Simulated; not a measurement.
Born–Oppenheimer molecular dynamics of H₅NOSi (8 atoms, charge 0, multiplicity 1). It starts at the highest image of a converged band. Of that band: Neighbouring images differ by up to 1.3 eV, so the band resolves the path poorly. A vibrational analysis at the climbing image gives one clearly imaginary mode, 1355i cm⁻¹: a first-order saddle point.

Level of theory: RKS revPBE-D4/def2-SVP.

```json
{
  "ensemble": "NVE (velocity Verlet)",
  "time step": "0.5 fs",
  "steps asked": "200",
  "starting velocities drawn for": "300 K",
  "seed": "11753"
}
```

First frame:

```xyz
8
Properties=species:S:1:pos:R:3
Si 0.296 0.068 -0.337
N 0.880 -0.071 1.498
H 0.487 -0.624 2.281
H 1.387 0.747 1.862
H 1.716 -0.348 0.420
O -0.698 1.431 -0.564
H -1.636 1.278 -0.343
H -0.610 -1.162 -0.286
```

(1) How far do the bonds stretch over the last three quarters of this one trajectory? (Pairs bonded in most of those frames.)

Answers

(1) 
| bond | mean (Å) | spread (Å) | shortest | longest |
| --- | --- | --- | --- | --- |
| Si1–O6 | 1.723 | 0.029 | 1.66 | 1.77 |
| Si1–H8 | 1.579 | 0.002 | 1.57 | 1.58 |
| N2–H3 | 1.037 | 0.033 | 0.97 | 1.11 |
| N2–H4 | 1.034 | 0.021 | 0.99 | 1.09 |
| N2–H5 | 1.045 | 0.059 | 0.94 | 1.14 |
| O6–H7 | 0.978 | 0.021 | 0.94 | 1.01 |

Mean temperature of the second half: 831 K. The conserved energy stayed within 0.47 meV per atom of its start (net change 0.054 meV per atom), so the integration is sound. The kinetic energy rose, since the run started high on the potential surface and went downhill. It ends in pieces (H2OSi + H3N), so much of that is their flight and rotation, not heat. A run of 0.1 ps of so small a system gives no equilibrium averages. The orbitals stay closed-shell, which can raise the energy where a bond breaks towards radicals; this wasn't checked here.

The run took 3.3 min on 1 thread of Intel(R) Xeon(R) Platinum 8488C (Sapphire Rapids), with other jobs on the host, peak memory 0.13 GiB.
